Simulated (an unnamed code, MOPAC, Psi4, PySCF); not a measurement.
Noncovalent pair: H2O (SMILES O) (first 3 atoms) with CH5N (SMILES CN); geometry from B3LYP-D3(BJ)/def2-TZVP, rigid monomers moved along the line of their centres of mass till H2···N5 is 2.20 Å.
(charge 0, multiplicity 1):
```tsv
atom	x (Å)	y (Å)	z (Å)
O	0.0363	0.4871	0.4608
H	-0.3013	0.5275	1.3802
H	-0.5208	-0.1525	0.0081
C	0.3407	-0.4136	4.1085
N	-0.5941	0.5735	3.5570
H	1.3244	-0.2538	3.6676
H	0.0139	-1.4133	3.8212
H	0.4375	-0.3832	5.1996
H	-0.3142	1.5148	3.8073
H	-1.5286	0.4349	3.9227
```

Counterpoise-corrected where a basis set is named; no monomer relaxation. Rows marked so take none.

Correlated levels freeze the cores. CBS: X⁻³ extrapolation of the correlation energy, Hartree–Fock from the larger set. Rows in 6-311+G**, 6-31G* carry no dispersion term and start afresh at each structure (6-31G* with six Cartesian d functions). The state that AM1, PM7 reach isn't checked; PM7 holds dispersion and hydrogen-bond terms.

Codes used: unnamed code (Gaussian orbitals); MOPAC for AM1, PM7 (differences of heats of formation); Psi4 for SAPT; PySCF for 6-311+G** rows, 6-31G* rows, the dispersion terms. Values without a source in brackets are computed.

```tsv
level	interaction energy (kcal/mol)
AM1	-1.22
PM7	-6.77
HF/6-31G* (no counterpoise)	-6.58
B3LYP/6-311+G** (no counterpoise)	-6.89
PBE0/def2-TZVPPD	-6.43
PBE0-D4/def2-TZVPPD	-6.98
M06-2X/6-31G* (no counterpoise)	___
MP2/CBS(aug-cc-pVDZ, aug-cc-pVTZ) + ΔCCSD(T)/aug-cc-pVDZ	-6.50
SAPT0/jun-cc-pV(D+d)Z	-6.59
```

**Question.** What belongs in the gaps?

**Answer.** 
- M06-2X/6-31G* (no counterpoise), interaction energy (kcal/mol): -8.30

The unnamed code is a first-principles code.
